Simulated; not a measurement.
**How the bulk modulus of rhombohedral A7 As moves with the method**

Task: Put these levels in order of the bulk modulus that they give for rhombohedral A7 As, smallest first: LDA, PBE, PBEsol, r²SCAN.

Result: r²SCAN (6.32 GPa), PBE (22.9 GPa), PBEsol (49.4 GPa), LDA (55.0 GPa)

Unless a cell is named, each level is at its own relaxed cell (LDA 20.38, PBE 22.79, PBEsol 20.87, r²SCAN 28.43 Å³/atom).

LDA: LDA has no dispersion term either, though it tends to give short spacings of layers, chains or molecules. PBEsol, r²SCAN, PBE: the cell comes from a level without a dispersion term, which matters for the spacing of layers, chains or molecules. r²SCAN, PBE: for a layered or molecular solid the relaxed cell lies over 5 % above the published volume, where the minimum can be shallow. r²SCAN's minimum is a different state from the others': its layers have moved far apart (hexagonal c of 15.3 Å, against 10.0 Å in LDA and 10.9 Å in PBE) and it has a gap of 0.63 eV, where the other three levels give a semimetal. Its small bulk modulus is that of these weakly bound layers, not of arsenic near its real volume. Each level is taken at its own relaxed cell. Cutoffs differ between the levels. The program's density-functional and Hartree–Fock values are scalar-relativistic unless marked +SOC, with PAW data made under PBE.
